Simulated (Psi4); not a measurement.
# Li2 (lithium dimer): CEPA(3)/cc-pVDZ

Aim: the energy change on altering one bond length of Li2 (lithium dimer) at CEPA(3)/cc-pVDZ, from 2 runs. 

Program for the calculation: Psi4 1.11.

7 further runs of the same task are left out: 1 that didn't finish, 6 set aside as unsound or not needed.

**1. Starting point**

The species is Li2 (2 atoms), meant as a singlet with charge 0. SMILES: `[Li][Li]`. Geometry: the measured bond length.

Bond lengths: Li1–Li2 2.673 Å.

**2. Energy and gradient at CEPA(3)/cc-pVDZ**

job.json reads:

```json
{
  "schema_name": "qcschema_input",
  "schema_version": 1,
  "molecule": {
    "schema_name": "qcschema_molecule",
    "schema_version": 2,
    "symbols": ["Li", "Li"],
    "geometry": [0.0, 0.0, 0.0, 0.0, 0.0, 5.05104896],
    "molecular_charge": 0,
    "molecular_multiplicity": 1
  },
  "driver": "gradient",
  "model": {
    "method": "cepa(3)",
    "basis": "cc-pVDZ"
  },
  "keywords": {
    "scf_type": "pk"
  }
}
```

Run with:

```console
$ psi4 --qcschema job.json -n 1 --memory 1600MB
```

stdout:

```text
[...]
  Running in d2h symmetry.
[...]
  Nuclear repulsion =    1.781808109814877
[...]
  Multiplicity = 1
[...]
  Nalpha       = 3
  Nbeta        = 3
[...]
    Number of basis functions: 28
[...]
   @RHF iter   1:   -14.86598682569900   -2.17314e-01   3.43148e-03 ADIIS/DIIS
[...]
      * SCS-MP2 total energy:                  -14.893469983931
[...]
      * MP2 total energy:                      -14.889550482930
[...]
      * SCS-MP2 total energy:                  -14.893477431876
[...]
      * MP2 total energy:                      -14.889558494680
[...]
   @RHF iter  10:   -14.86947011291903    0.00000e+00   4.68257e-11 DIIS
[...]
    Orbital Energies [Eh]
    ---------------------
    Doubly Occupied:
       1Ag    -2.447956     1B1u   -2.447614     2Ag    -0.180398
    Virtual:
       2B1u    0.008327     1B2u    0.032243     1B3u    0.032243
       3Ag     0.044894     1B3g    0.067014     1B2g    0.067014
       3B1u    0.084206     4Ag     0.142220     2B2u    0.162305
       2B3u    0.162305     5Ag     0.176055     2B3g    0.215655
       2B2g    0.215655     4B1u    0.256718     5B1u    0.317695
       6Ag     0.318929     1B1g    0.318929     3B3u    0.354312
       3B2u    0.354312     6B1u    0.396609     1Au     0.396609
       7Ag     0.458778     3B2g    0.516195     3B3g    0.516195
[...]
  @RHF Final Energy:   -14.86947011291903
   => Energetics <=
    Nuclear Repulsion Energy =              1.7827503227262786
    One-Electron Energy =                 -23.1525039748957120
    Two-Electron Energy =                   6.5002835392504021
    Total Energy =                        -14.8694701129190303
[...]
 Multipole Moments:
 ------------------------------------------------------------------------------------
     Multipole            Electronic (a.u.)      Nuclear  (a.u.)        Total (a.u.)
 ------------------------------------------------------------------------------------
 L = 1.  Multiply by 2.5417464519 to convert [e a0] to [Debye]
 Dipole X            :          0.0000000            0.0000000            0.0000000
 Dipole Y            :          0.0000000            0.0000000            0.0000000
 Dipole Z            :          0.0000000            0.0000000            0.0000000
 Magnitude           :                                                    0.0000000
[...]
      * SCS-MP2 total energy:                  -14.893462415153
[...]
      * MP2 total energy:                      -14.889542347570
[...]
```

The result, in JSON:

```text
{
 "driver": "gradient",
 "model": {
  "method": "cepa(3)",
  "basis": "cc-pVDZ"
 },
 "success": true,
 "return_result": [0.0, 0.0, 0.0012053626468389248, 0.0, 0.0, -0.0012053626468389248],
 "properties": {
  "calcinfo_nbasis": 28,
  "calcinfo_nmo": 28,
  "calcinfo_nalpha": 3,
  "calcinfo_nbeta": 3,
  "calcinfo_natom": 2,
  "nuclear_repulsion_energy": 1.7818081098148768,
  "return_energy": -14.901359859027425,
  "return_gradient": [0.0, 0.0, 0.0012053626468389248, 0.0, 0.0, -0.0012053626468389248],
  "mp2_same_spin_correlation_energy": -0.00010869859670401024,
  "mp2_opposite_spin_correlation_energy": -0.019959833662541816,
  "mp2_singles_energy": 0.0,
  "mp2_doubles_energy": -0.020068532259245826,
  "mp2_correlation_energy": -0.020068532259245826,
  "mp2_total_energy": -14.889550482929588
 }
}
```

Wall time 4.5 s (1 thread of Intel Xeon 6975P-C (Granite Rapids), shared host); peak memory 0.24 GiB.

**3. The distorted shape at the same level**

li2.inp reads:

```
memory 1.6 GB

molecule molecule1 {
  0 1
  Li     0.000000     0.000000    -0.534600
  Li     0.000000     0.000000     2.672900
}

set {
  basis cc-pVDZ
  reference rhf
  scf_type pk
}

gradient("cepa(3)")
```

Run with:

```console
$ psi4 -i li2.inp -o li2.out -n 1
```

li2.out:

```text
[...]
  Running in d2h symmetry.
[...]
  Nuclear repulsion =    1.484830832745129
[...]
  Multiplicity = 1
[...]
  Nalpha       = 3
  Nbeta        = 3
[...]
    Number of basis functions: 28
[...]
   @RHF iter   1:   -14.86275055697504   -2.15217e-01   2.94323e-03 DIIS/ADIIS
[...]
      * SCS-MP2 total energy:                  -14.889839139428
[...]
      * MP2 total energy:                      -14.886019674956
[...]
      * SCS-MP2 total energy:                  -14.889817491170
[...]
      * MP2 total energy:                      -14.885998092740
[...]
   @RHF iter  10:   -14.86669963081981    7.10543e-15   5.77583e-11 DIIS
[...]
    Orbital Energies [Eh]
    ---------------------
    Doubly Occupied:
       1Ag    -2.460543     1B1u   -2.460497     2Ag    -0.170455
    Virtual:
       2B1u    0.001834     1B3u    0.032857     1B2u    0.032857
       3Ag     0.041610     1B2g    0.063360     1B3g    0.063360
       3B1u    0.081685     4Ag     0.149830     2B3u    0.169726
       2B2u    0.169726     5Ag     0.170139     2B3g    0.201384
       2B2g    0.201384     4B1u    0.227176     5B1u    0.299202
       1B1g    0.323041     6Ag     0.323041     3B2u    0.327073
       3B3u    0.327073     6B1u    0.377706     1Au     0.377706
       7Ag     0.433070     3B3g    0.474077     3B2g    0.474077
[...]
  @RHF Final Energy:   -14.86669963081981
   => Energetics <=
    Nuclear Repulsion Energy =              1.4854850814444893
    One-Electron Energy =                 -22.5213806213877170
    Two-Electron Energy =                   6.1691959091234168
    Total Energy =                        -14.8666996308198094
[...]
 Multipole Moments:
 ------------------------------------------------------------------------------------
     Multipole            Electronic (a.u.)      Nuclear  (a.u.)        Total (a.u.)
 ------------------------------------------------------------------------------------
 L = 1.  Multiply by 2.5417464519 to convert [e a0] to [Debye]
 Dipole X            :          0.0000000            0.0000000            0.0000000
 Dipole Y            :          0.0000000            0.0000000            0.0000000
 Dipole Z            :          0.0000000            0.0000000            0.0000000
 Magnitude           :                                                    0.0000000
[...]
      * SCS-MP2 total energy:                  -14.889860746803
[...]
      * MP2 total energy:                      -14.886041215425
[...]
```

Run time: 4.8 s. Hardware: 1 thread of Intel Xeon 6975P-C (Granite Rapids), shared host; peak memory 0.25 GiB.

**4. What came out**

Level: CEPA(3)/cc-pVDZ.

| quantity | value |
| --- | --- |
| first shape: total energy | -14.90136 Eh |
| first shape: correlation energy | -31.9 mEh |
| first shape: largest force on an atom | 0.062 eV/Å |
| distorted shape: total energy | -14.89667 Eh |
| distorted shape: correlation energy | -30.0 mEh |
| distorted shape: largest force on an atom | 0.439 eV/Å |
| energy change with the Li1–Li2 bond stretched from 2.673 to 3.207 Å | 0.128 eV |

With the Li1–Li2 bond stretched from 2.673 to 3.207 Å the energy rises by 0.13 eV (12.3 kJ/mol). The first shape isn't relaxed at this level, so the change isn't measured from a minimum.
